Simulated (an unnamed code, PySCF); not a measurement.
Stretching the O3–H5 bond in CH2O2 (SMILES O=CO) (multiplicity 1 held, fragments rigid). Energies count from the point at 0.972 Å.
Geometry at that point (charge 0, multiplicity 1):
```xyz
5

O     -0.6135     0.9760     0.1578
C     -0.3736    -0.1900     0.0351
O      0.8480    -0.7119    -0.1686
H     -1.1167    -0.9967     0.0714
H      1.4829     0.0235    -0.1960
```

Restricted levels (R-, RO-) in cc, def2 and unpolarised 6-31G sets keep to the state of the molecule at rest. U- levels take the lowest unrestricted solution at each point, which mixes spins at long bonds. Curves can end on different states.

Rows in 6-31G* carry no dispersion term and start afresh at each structure (6-31G* with six Cartesian d functions). MP2/6-31G* freezes PySCF's default core.

The values were computed with the unnamed code (Gaussian orbitals); PySCF for 6-31G* rows.

**Question.** One of these levels gives 481.6 kJ/mol for the energy at R = 3.110 Å. Which?
(A) U-PBE/cc-pVTZ
(B) R-MP2/6-31G*
(C) R-r2SCAN/cc-pVTZ

**Answer.** A, U-PBE/cc-pVTZ. The others give 627.1 (R-r2SCAN/cc-pVTZ), 539.6 (R-MP2/6-31G*)

Doubts at one or more of the structures used: a spin-contaminated determinant (U-PBE/cc-pVTZ); a restricted determinant that unrestricted orbitals would lower (R-r2SCAN/cc-pVTZ, R-MP2/6-31G*).

The unnamed code is a first-principles code.
